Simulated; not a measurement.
Input for the program: R-B2PLYP/def2-TZVPPD on CH4 (SMILES C). Files ending in .json are basis or fitting sets from the Basis Set Exchange.

Input:
```yaml
crystal:
  periodic: [false, false, false]
  atoms:
    - {symbol: C, position_ang: [-0.02306616, 0.00422561, -0.17709725]}
    - {symbol: H, position_ang: [-0.03907513, 0.12355951, -1.25930005]}
    - {symbol: H, position_ang: [0.86418262, -0.56111658, 0.10647399]}
    - {symbol: H, position_ang: [0.00303375, 0.98590100, 0.29381095]}
    - {symbol: H, position_ang: [-0.92088547, -0.52784440, 0.13624174]}
basis:
  gaussian:
    orbitals: def2-TZVPPD.json
hamiltonian:
  xc: {name: B2PLYP}
magnetization: {spin_polarized: false}
correlation: {electrons: outside_noble_gas}
scf: {lower_state_search: off}
```

The log:

```
WARN dft: RAYON_NUM_THREADS=1 ignored (pool sized by the plan → 1); use --threads N
Functional definition: B2PLYP
these checks for a lower state are left out or cut short: stability, starts, cluster_reference, orbital_swaps, neighbouring_geometries, increment
integrals: 0.05 GiB planned
575 factors; integrals over basis functions are off by at most 9.7e-4 eV
mean field: 0.22 GiB planned
mean field evaluation 1: about -1097.1506 eV, gradient 3.6e1 eV
mean field evaluation 2: about -1097.1495 eV, gradient 3.6e1 eV
mean field evaluation 4: about -1099.9717 eV, gradient 6.7e-1 eV
mean field evaluation 8: about -1099.9732 eV, gradient 1.1e-3 eV
mean field -1099.97323746 eV, -40.4232708881 hartree, gradient 6.5e-7 eV, S^2 0.000000; 0 other end points of the search recorded, 0 dependent functions left out
1 core orbitals not correlated
reference -1099.97334994 eV, -40.4232750215 hartree; 4, 4 occupied and 100, 100 virtual orbitals, 575 factors
second order -6.46420146 eV of doubles, -0.00000000 eV of singles
Total energy: -1101.71868433 eV, -40.4874148775 hartree
Checks for a lower state left out: stability, starts, cluster_reference, orbital_swaps, neighbouring_geometries, increment
```

Self-consistency was reached.

Cost: about 1.0 core-seconds (a rough figure).
